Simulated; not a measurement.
# doublet P2H3 at 5 levels

Aim: a comparison of 5 runs (U-r2SCAN0/STO-3G, U-revPBE/STO-3G, UCAM-B3LYP/STO-3G, UBCCD(T)/STO-3G, UCCSDT/STO-3G) of doublet P2H3. 

Program for the calculation: unnamed code.

1 further run of the same task is left out (it didn't finish).

### 1 Starting point

P2H3 has 5 atoms, charge 0, and is taken as a doublet. As SMILES of the parent species, `[PH-]P`. Geometry: relaxed at GFN2-xTB. This is one conformer, not always the lowest. That shape belongs to the parent species and isn't relaxed for this state.

Bond lengths: P1–P2 2.086 Å, P1–H3 1.369 Å, P2–H4 1.401 Å, P2–H5 1.400 Å. Angles: P1–P2–H4 101.9°, P1–P2–H5 101.8°, P2–P1–H3 90.4°, H4–P2–H5 88.6°.

### 2 The energy at U-r2SCAN0/STO-3G (run 1)

File in.yaml:

```yaml
crystal:
  periodic: [false, false, false]
  atoms:
    - {symbol: P, position_ang: [0.790170, -1.109400, 0.143810]}
    - {symbol: P, position_ang: [-0.477530, 0.546260, 0.076070]}
    - {symbol: H, position_ang: [0.279530, -1.462550, 1.364400]}
    - {symbol: H, position_ang: [-0.983870, 0.470170, -1.228180]}
    - {symbol: H, position_ang: [0.391690, 1.555520, -0.356110]}
basis:
  gaussian:
    orbitals: STO-3G
hamiltonian:
  xc: {name: r2SCAN0}
accuracy: high
magnetization:
  spin_polarized: true
  initial_magnetization: 1
```

The run is started by

```console
$ dft run in.yaml --threads 1 --pin off --max-ram 2610MiB --events-out events.jsonl --progress --plain --runs-dir runs
```

What it wrote:

```text
Warning: RAYON_NUM_THREADS=1 ignored (pool sized by the plan → 1); use --threads N
Functional definition: r2SCAN0
  name "r2SCAN0"
  parameter a = 0.25
  parameter k0 = 0.174
  parameter k1 = 0.065
  parameter a1 = 4.9479
  exchange = (1 - a)*r2scan_x(k0 = k0, k1 = k1, a1 = a1) + a*exact_x
  correlation = r2scan_c
370 factors; integrals over basis functions are off by at most 3.4e-9 eV
mean field evaluation 1: about -18413.3454 eV, gradient 4.3e0 eV
mean field evaluation 2: about -18413.4882 eV, gradient 1.7e0 eV
mean field evaluation 4: about -18413.5159 eV, gradient 1.5e-1 eV
mean field evaluation 8: about -18413.5019 eV, gradient 6.4e-3 eV
mean field evaluation 16: about -18413.5019 eV, gradient 8.8e-7 eV
mean field -18413.50188708 eV, -676.6837132302 hartree, gradient 1.8e-8 eV, S^2 0.753785; 0 other end points of the search recorded, 0 dependent functions left out
reference -18413.50188769 eV, -676.6837132529 hartree; 17, 16 occupied and 4, 5 virtual orbitals, 370 factors
Total energy: -18413.50188769 eV, -676.6837132529 hartree
```

Wall time 2.5 s (1 thread of Intel Xeon 6975P-C (Granite Rapids), shared host); peak memory 0.25 GiB.

### 3 A single-point energy at U-revPBE/STO-3G (run 2)

File in.yaml:

```yaml
basis:
  gaussian: {orbitals: STO-3G}
crystal:
  periodic: [false, false, false]
  atoms:
    - symbol: P
      position_ang: [0.790170, -1.109400, 0.143810]
    - symbol: P
      position_ang: [-0.477530, 0.546260, 0.076070]
    - symbol: H
      position_ang: [0.279530, -1.462550, 1.364400]
    - symbol: H
      position_ang: [-0.983870, 0.470170, -1.228180]
    - symbol: H
      position_ang: [0.391690, 1.555520, -0.356110]
accuracy: high
magnetization: {spin_polarized: true, initial_magnetization: 1}
hamiltonian: {xc: {name: revPBE}}
```

The run is started by

```console
$ dft run in.yaml --threads 1 --pin off --max-ram 2610MiB --events-out events.jsonl --progress --plain --runs-dir runs
```

What it wrote:

```text
Warning: RAYON_NUM_THREADS=1 ignored (pool sized by the plan → 1); use --threads N
Functional definition: revPBE
  name "revPBE"
  parameter kappa = 1.245
  parameter beta = 0.06672455060314922
  exchange = pbe_x(kappa = kappa, mu = beta*pi^2/3)
  correlation = pbe_c(beta = beta)
370 factors; integrals over basis functions are off by at most 3.4e-9 eV
mean field evaluation 1: about -18410.1069 eV, gradient 7.2e0 eV
mean field evaluation 2: about -18410.2424 eV, gradient 5.5e0 eV
mean field evaluation 4: about -18410.4964 eV, gradient 3.0e-1 eV
mean field evaluation 8: about -18410.4670 eV, gradient 3.7e-3 eV
mean field evaluation 16: about -18410.4670 eV, gradient 1.7e-7 eV
mean field -18410.46702069 eV, -676.5721839476 hartree, gradient 3.3e-8 eV, S^2 0.751953; 1 other end points of the search recorded, 0 dependent functions left out
reference -18410.46702281 eV, -676.5721840255 hartree; 17, 16 occupied and 4, 5 virtual orbitals, 370 factors
Total energy: -18410.46702281 eV, -676.5721840255 hartree
```

Run time: 0.96 s. Hardware: 1 thread of Intel Xeon 6975P-C (Granite Rapids), shared host; peak memory 0.15 GiB.

Runs 3 to 4 aren't shown in full; the table further down has their settings and results.

### 4 A single-point energy at UCCSDT/STO-3G (run 5)

File run.yaml:

```yaml
crystal:
  periodic: [false, false, false]
  atoms:
    - {symbol: P, position_ang: [0.790170, -1.109400, 0.143810]}
    - {symbol: P, position_ang: [-0.477530, 0.546260, 0.076070]}
    - {symbol: H, position_ang: [0.279530, -1.462550, 1.364400]}
    - {symbol: H, position_ang: [-0.983870, 0.470170, -1.228180]}
    - {symbol: H, position_ang: [0.391690, 1.555520, -0.356110]}
basis:
  gaussian:
    orbitals: STO-3G
magnetization:
  spin_polarized: true
  initial_magnetization: 1
correlation:
  method: ccsdt
  frozen_orbitals: {H: 0, P: 5}
accuracy: high
scf:
  omitted_lower_state_checks: [cluster_reference, increment]
```

The run is started by

```console
$ dft run run.yaml --threads 1 --pin off --max-ram 2610MiB --events-out events.jsonl --progress --plain --runs-dir runs
```

What it wrote:

```text
Warning: RAYON_NUM_THREADS=1 ignored (pool sized by the plan → 1); use --threads N
Functional definition: HF
  name "HF"
  exchange = exact_x
  correlation = 0
these checks for a lower state are left out or cut short: cluster_reference, increment
370 factors; integrals over basis functions are off by at most 3.4e-9 eV
mean field evaluation 1: about -18381.7971 eV, gradient 3.9e0 eV
mean field evaluation 2: about -18381.8376 eV, gradient 3.9e0 eV
mean field evaluation 4: about -18382.0629 eV, gradient 3.8e-1 eV
mean field evaluation 8: about -18382.0671 eV, gradient 6.1e-7 eV
mean field -18382.06713482 eV, -675.5285073922 hartree, gradient 6.0e-8 eV, S^2 0.758532; 0 other end points of the search recorded, 0 dependent functions left out
10 core orbitals not correlated: weight in the atoms' cores, before any rotation towards them, 1.000 or more for the frozen orbitals, at most 0.000 for the correlated occupied ones
reference -18382.06713482 eV, -675.5285073922 hartree; 7, 6 occupied and 4, 5 virtual orbitals, 370 factors
second order -1.53928058 eV of doubles, -0.00000000 eV of singles
cycle   1  -1.99460451 eV  change   -4.6e-1 eV  update   5.9e-2
cycle   2  -2.25592218 eV  change   -2.6e-1 eV  update   2.4e-2
cycle   3  -2.26905756 eV  change   -1.3e-2 eV  update   6.1e-3
cycle   4  -2.27173100 eV  change   -2.7e-3 eV  update   2.7e-3
cycle   5  -2.27206493 eV  change   -3.3e-4 eV  update   1.3e-3
cycle   6  -2.27209343 eV  change   -2.8e-5 eV  update   4.8e-4
cycle   7  -2.27227394 eV  change   -1.8e-4 eV  update   1.8e-4
cycle   8  -2.27234185 eV  change   -6.8e-5 eV  update   6.9e-5
cycle   9  -2.27230680 eV  change    3.5e-5 eV  update   3.0e-5
cycle  10  -2.27230438 eV  change    2.4e-6 eV  update   1.2e-5
cycle  11  -2.27230301 eV  change    1.4e-6 eV  update   5.1e-6
cycle  12  -2.27230504 eV  change   -2.0e-6 eV  update   1.9e-6
cycle  13  -2.27230499 eV  change    5.2e-8 eV  update   9.4e-7
cycle  14  -2.27230412 eV  change    8.7e-7 eV  update   4.9e-7
cycle  15  -2.27230402 eV  change    9.4e-8 eV  update   2.5e-7
cycle  16  -2.27230410 eV  change   -7.7e-8 eV  update   1.4e-7
cycle  17  -2.27230415 eV  change   -5.7e-8 eV  update   6.9e-8
cycle  18  -2.27230416 eV  change   -3.7e-9 eV  update   3.9e-8
cycle  19  -2.27230415 eV  change    8.3e-9 eV  update   2.2e-8
cycle  20  -2.27230399 eV  change    1.6e-7 eV  update   5.7e-8
cycle  21  -2.27230392 eV  change    6.5e-8 eV  update   2.3e-8
cycle  22  -2.27230390 eV  change    1.7e-8 eV  update   7.7e-9
cycle  23  -2.27230390 eV  change    2.1e-9 eV  update   2.9e-9
cycle  24  -2.27230390 eV  change   3.5e-10 eV  update   1.1e-9
Total energy: -18384.33943873 eV, -675.6120130203 hartree
Checks for a lower state left out: cluster_reference, increment
```

Wall time 0.34 s (1 thread of Intel Xeon 6975P-C (Granite Rapids), shared host).

### 5 Overview of the runs

```tsv
run	level	frozen core orbitals	energy (Eh)	⟨S²⟩	wall time
1	U-r2SCAN0/STO-3G	–	-676.683713	0.754	2.5 s
2	U-revPBE/STO-3G	–	-676.572184	0.752	0.96 s
3	UCAM-B3LYP/STO-3G	–	-676.667813	0.752	1.3 s
4	UBCCD(T)/STO-3G	10	-675.611859	0.759	0.2 s
5	UCCSDT/STO-3G	10	-675.612013	0.759	0.34 s
```

### 6 Summary of results

```
                                           quantity          value
                                run 5: total energy  -675.61201 Eh
run 5: correlation energy (10 core orbitals frozen)      -83.5 mEh
           run 5: ⟨S²⟩ of the reference determinant          0.759
                               run 5: T1 diagnostic          0.007
```

What this shows: Totals of different functionals can't be ranked against each other. In runs 1, 2, 3, 4, 5 the basis is minimal, so the values are rough. All runs together took 5.3 s, the longest 2.5 s.
